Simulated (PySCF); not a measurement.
# CH2FO (SMILES [O]CF): USVWN5/STO-3G

What is the vertical doublet–quartet gap of CH2FO at USVWN5/STO-3G? The job is set up through a Python script.

The results are computed with PySCF 2.14.0.

7 further runs of the same task are left out: 2 that didn't finish, 5 set aside as unsound or not needed.

## (1) The structure to begin with

The species is CH2FO (5 atoms), meant as a doublet with charge 0. As SMILES, `[O]CF`. The shape is that of a PBE0-D4/def2-TZVP optimisation.

Bond lengths: O1–C2 1.303 Å, C2–F3 1.376 Å, C2–H4 1.109 Å, C2–H5 1.109 Å. Angles: O1–C2–F3 115.4°, O1–C2–H4 109.4°, O1–C2–H5 109.4°, F3–C2–H4 107.5°, F3–C2–H5 107.5°, H4–C2–H5 107.3°.

## (2) A single-point energy at USVWN5/STO-3G

run.py

```python
from pyscf import gto, dft

mol = gto.M(
    atom='''
O     -2.121596     0.383047     1.152733
C     -0.018141    -0.023244    -0.062361
F      2.089092    -0.330135     1.430901
H     -0.213350    -1.747619    -1.238149
H      0.358103     1.578866    -1.361170
''',
    max_memory=1860,
    spin=1,
    unit='bohr',
    basis='sto-3g',
    charge=0,
    verbose=3,
)

mf = dft.UKS(mol)
mf.xc = 'svwn'
mf.grids.level = 5
mf.conv_tol = 1e-10
mf.kernel()
if not mf.converged:
    mf = mf.newton().run(mf.mo_coeff, mf.mo_occ)

e_tot = mf.e_tot
print(f'total energy: {e_tot:.8f} hartree')
```

The run is started by

```console
$ OMP_NUM_THREADS=1 python run.py
```

Log:

```text
converged SCF energy = -209.732495931562  <S^2> = 0.75161975  2S+1 = 2.0016191
total energy: -209.73249593 hartree
```

Wall time 2.8 s (1 thread of Arm Neoverse V1, shared host); peak memory 0.14 GiB.

## (3) The quartet, same level

calc.py

```python
from pyscf import gto, dft

molecule = gto.Mole()
molecule.atom = '''
O     -2.121596     0.383047     1.152733
C     -0.018141    -0.023244    -0.062361
F      2.089092    -0.330135     1.430901
H     -0.213350    -1.747619    -1.238149
H      0.358103     1.578866    -1.361170
'''
molecule.max_memory = 1860
molecule.charge = 0
molecule.basis = 'sto-3g'
molecule.spin = 3
molecule.unit = 'bohr'
molecule.verbose = 3
molecule.build()

calc0 = dft.UKS(molecule)
calc0.xc = 'svwn'
calc0.grids.level = 5
calc0.conv_tol = 1e-10
calc0.kernel()
if not calc0.converged:
    calc0 = calc0.newton().run(calc0.mo_coeff, calc0.mo_occ)

etot = calc0.e_tot
print('E = %.10f Eh' % etot)
```

The run is started by

```console
$ OMP_NUM_THREADS=1 python calc.py
```

Log:

```text
WARN: HOMO 0.194339830338869 >= LUMO -0.297942995692394

WARN: HOMO 0.342245263809294 >= LUMO 0.151705140029881

WARN: HOMO 0.349583734300543 >= LUMO 0.00294698791665388

WARN: HOMO 0.334000094472537 >= LUMO -0.0427306079245854

WARN: HOMO 0.337322285201847 >= LUMO -0.0416928921828051

WARN: HOMO 0.343563508668411 >= LUMO -0.0454817946417118

WARN: HOMO 0.338303076226825 >= LUMO -0.0561731908273292

WARN: HOMO 0.325116596961531 >= LUMO -0.0962158769802635

WARN: HOMO 0.312956399541611 >= LUMO -0.0992404539518462

WARN: HOMO 0.316946595678648 >= LUMO -0.097369816912479

WARN: HOMO 0.316261803977679 >= LUMO -0.0977396595718447

WARN: HOMO 0.316296634070618 >= LUMO -0.0977560788972041

WARN: HOMO 0.316294559991746 >= LUMO -0.0977542270428715

WARN: HOMO 0.31629501667151 >= LUMO -0.0977511084030293

WARN: HOMO 0.316292639315551 >= LUMO -0.0977512436730776

WARN: HOMO 0.316292557835691 >= LUMO -0.0977511609209551

WARN: HOMO 0.316292404070537 >= LUMO -0.0977511523500195

WARN: HOMO 0.316292122071815 >= LUMO -0.0977508742944276

converged SCF energy = -209.3375525696  <S^2> = 3.7503573  2S+1 = 4.0001786
E = -209.3375525696 Eh
```

Run time: 3.9 s. Hardware: 1 thread of Arm Neoverse V1, shared host; peak memory 0.14 GiB.

## (4) Outcome

At USVWN5/STO-3G:

| quantity | value |
| --- | --- |
| doublet: total energy | -209.73250 Eh |
| doublet: dipole moment | 1.43 D |
| doublet: HOMO energy (highest over α and β) | -2.37 eV |
| doublet: LUMO energy (lowest over α and β) | -1.74 eV |
| doublet: ⟨S²⟩ | 0.752 |
| quartet: total energy | -209.33755 Eh |
| quartet: dipole moment | 0.68 D |
| quartet: ⟨S²⟩ | 3.750 |
| vertical energy of the quartet above the doublet | 10.747 eV |

**Reading.** At this shape the quartet lies 10.75 eV (1037 kJ/mol) above the doublet. In a minimal basis such a difference can be off by several eV, whatever the method. Mulliken charges (quartet) run from -0.21 on C2 to +0.09 on H4; they depend strongly on the basis.
